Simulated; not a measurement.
Input for the program: R-B3LYP/def2-TZVPPD on CH4 (SMILES C) with ghost functions, monomers drawn apart or pushed together. Files ending in .json are basis or fitting sets from the Basis Set Exchange.

Input:
```yaml
crystal:
  periodic: [false, false, false]
  atoms:
    - {symbol: C, position_ang: [-0.02331446, -0.00315736, 0.11219479]}
    - {symbol: H, position_ang: [-0.92380223, -0.61666894, 0.13498743]}
    - {symbol: H, position_ang: [0.61089034, -0.24874705, 0.96280025]}
    - {symbol: H, position_ang: [0.51752227, -0.19591626, -0.81338865]}
    - {symbol: H, position_ang: [-0.30088969, 1.05004129, 0.15171320]}
basis:
  gaussian:
    orbitals: def2-TZVPPD.json
    ghost_atoms:
      - {symbol: C, position_ang: [-0.28067889, 0.07801479, 3.52433477]}
      - {symbol: O, position_ang: [0.82402910, -0.34191605, 3.31933340]}
      - {symbol: H, position_ang: [-0.67074060, 0.22181999, 4.55030427]}
      - {symbol: H, position_ang: [-0.96788500, 0.34398702, 2.69891795]}
hamiltonian:
  xc: {name: B3LYP}
scf: {lower_state_search: off}
```

Output:

```
WARN dft: RAYON_NUM_THREADS=1 ignored (pool sized by the plan → 1); use --threads N
Functional definition: B3LYP
these checks for a lower state are left out or cut short: stability, starts, cluster_reference, orbital_swaps, neighbouring_geometries, increment
integrals: 0.08 GiB planned
852 factors; their error is unknown
mean field: 0.87 GiB planned
mean field evaluation 1: about -1097.5736 eV, gradient 5.0e1 eV
mean field evaluation 2: about -1095.3936 eV, gradient 5.4e1 eV
mean field evaluation 4: about -1103.1396 eV, gradient 6.3e-2 eV
mean field evaluation 8: about -1103.1272 eV, gradient 4.2e-3 eV
mean field -1103.12717926 eV, -40.5391761114 hartree, gradient 4.2e-6 eV, S^2 0.000000; 0 other end points of the search recorded, 0 dependent functions left out
reference -1103.12737557 eV, -40.5391833255 hartree; 5, 5 occupied and 211, 211 virtual orbitals, 852 factors
Total energy: -1103.12737557 eV, -40.5391833255 hartree
Checks for a lower state left out: stability, starts, cluster_reference, orbital_swaps, neighbouring_geometries, increment
```

The calculation finished and met its thresholds.

Cost: roughly 1.2 core-seconds.
